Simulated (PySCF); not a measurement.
allene (C3H4), SMILES C=C=C. Heavy atoms are numbered as in [CH2:1]=[C:2]=[CH2:3]. Hydrogens are named by the atom that carries them.

Geometry optimised at PBE0-D3(BJ)/def2-TZVP.

Calculation: PySCF with PBE/def2-TZVPD.

Mulliken values depend strongly on the basis, most of all with diffuse functions as here. Atomic charges (e), one atom of each kind:

| atom | IAO | Mulliken | meta-Löwdin |
|---|---|---|---|
| C1 (CH2) | -0.38 | -0.52 | -0.32 |
| C2 | 0.05 | 0.21 | 0.05 |
| H on C1 | 0.18 | 0.21 | 0.15 |
